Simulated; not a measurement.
Input file:

```yaml
crystal:
  periodic: [false, false, false]
  atoms:
    - {symbol: C, position_ang: [0.000000, -0.284291, 2.059111]}
    - {symbol: Ge, position_ang: [0.000000, 0.088210, 0.351243]}
    - {symbol: P, position_ang: [0.000000, -0.096781, -1.723012]}
    - {symbol: H, position_ang: [0.000000, 0.004635, 3.097890]}
basis:
  gaussian: {orbitals: STO-3G}
magnetization: {spin_polarized: false, initial_magnetization: 2}
correlation: {method: fic_mrcisd_q, electrons: outside_noble_gas, active_space: {window: {electrons: 2, orbitals: 3}}}
scf: {lower_state_search: full}
```

```sh
$ dft run in.yaml --threads 1 --pin off --events-out ev --progress --plain --max-ram 2393MiB
```

Log:

```
351 factors; integrals over basis functions are off by at most 2.5e-5 eV
mean field evaluation 1: about -66025.3409 eV, gradient 1.1e1 eV
mean field evaluation 2: about -66025.3640 eV, gradient 1.1e1 eV
mean field evaluation 4: about -66025.8284 eV, gradient 7.7e0 eV
mean field evaluation 8: about -66026.5873 eV, gradient 1.3e0 eV
mean field evaluation 16: about -66026.6463 eV, gradient 1.2e-2 eV
mean field evaluation 32: about -66024.6884 eV, gradient 1.3e0 eV
mean field evaluation 64: about -66026.4808 eV, gradient 8.6e-2 eV
mean field evaluation 96: about -66026.5176 eV, gradient 2.9e-2 eV
mean field evaluation 128: about -66026.4982 eV, gradient 6.4e-1 eV
mean field evaluation 160: about -66024.2935 eV, gradient 1.6e1 eV
...
contracted CI cycle   3: correlation -4.71048715 eV, -0.1731072100 hartree, residual 1.78e0 eV
contracted CI cycle   4: correlation -4.84822608 eV, -0.1781690221 hartree, residual 8.45e-1 eV
contracted CI cycle   5: correlation -4.87847288 eV, -0.1792805714 hartree, residual 3.82e-1 eV
contracted CI cycle   6: correlation -4.88520600 eV, -0.1795280091 hartree, residual 1.87e-1 eV
contracted CI cycle   7: correlation -4.88658186 eV, -0.1795785712 hartree, residual 8.17e-2 eV
contracted CI cycle   8: correlation -4.88681535 eV, -0.1795871517 hartree, residual 2.96e-2 eV
contracted CI cycle   9: correlation -4.88684872 eV, -0.1795883779 hartree, residual 1.17e-2 eV
contracted CI cycle  10: correlation -4.88685348 eV, -0.1795885528 hartree, residual 4.49e-3 eV
contracted CI cycle  11: correlation -4.88685421 eV, -0.1795885798 hartree, residual 1.78e-3 eV
contracted CI cycle  12: correlation -4.88685433 eV, -0.1795885842 hartree, residual 7.08e-4 eV
state -66026.51782490 eV, -2426.4297756840 hartree; corrected -66032.90510236 eV, -2426.6645038012 hartree
state -66026.51782490 eV, -2426.4297756840 hartree; corrected -66032.90510236 eV, -2426.6645038012 hartree
the orbitals are reached from a further start. From the first start the search ends at -66026.64627642 eV, -2426.4344961902 hartree
WARN: 1 active orbitals are nearly empty or full. The corrections depend on them more than the energy does, and are more stable in an active space without them
WARN: the results are in doubt because another end's mean lies 0.128 eV lower, and its corrected mean 0.261 eV higher
Total energy: -66032.90510236 eV, -2426.6645038012 hartree
In doubt: another end's mean lies 0.128 eV lower, and its corrected mean 0.261 eV higher
```

Ran on 1 thread of Arm Neoverse V2, shared host: 9 s wall, 0.25 GiB peak host memory.
